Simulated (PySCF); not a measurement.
Acid–base and redox partners of c1ccsc1. Isolated molecules, 0 K electronic values unless said otherwise. One relaxed conformer stands for each flexible species; it need not be the lowest. Strings in code marks are SMILES.

All values below come from PySCF with PBE-D3(BJ)/def2-TZVP // B3LYP-D3(BJ)/def2-TZVP. Excitations are Tamm–Dancoff values on a coarser integration grid. The basis has no diffuse functions, so Rydberg states are missing or too high.

```tsv
species	S1–T1 gap (TDA) (eV)	brightest of the four lowest singlets (TDA) (eV)	HOMO (eV)	LUMO (eV)	adiabatic ionisation energy (no zero-point term) (eV)
neutral parent (`c1ccsc1`)	1.90	6.01	-5.85	-1.28	[?]
proton added at C1 (`C1=CS[CH+]C1` (not the most basic site))	[?]	4.16	-12.30	-9.22	15.21
proton added at C3 (`C1SC=C[CH+]1`)	2.24	4.92	-12.53	[?]	15.52
proton added at S4 (`c1cc[sH+]c1` (not the most basic site))	[?]	6.41	[?]	-8.23	14.82
H atom removed from C1 (`[c]1ccsc1`)	–	–	–	–	–
H atom removed from C3 (`[c]1cccs1`)	–	–	–	–	–
```

Task: Complete the blanks.

Result: 
- neutral parent (`c1ccsc1`), adiabatic ionisation energy (no zero-point term) (eV): 8.70
- proton added at C1 (`C1=CS[CH+]C1` (not the most basic site)), S1–T1 gap (TDA) (eV): 1.61
- proton added at C3 (`C1SC=C[CH+]1`), LUMO (eV): -9.29
- proton added at S4 (`c1cc[sH+]c1` (not the most basic site)), S1–T1 gap (TDA) (eV): 1.51
- proton added at S4 (`c1cc[sH+]c1` (not the most basic site)), HOMO (eV): -11.93
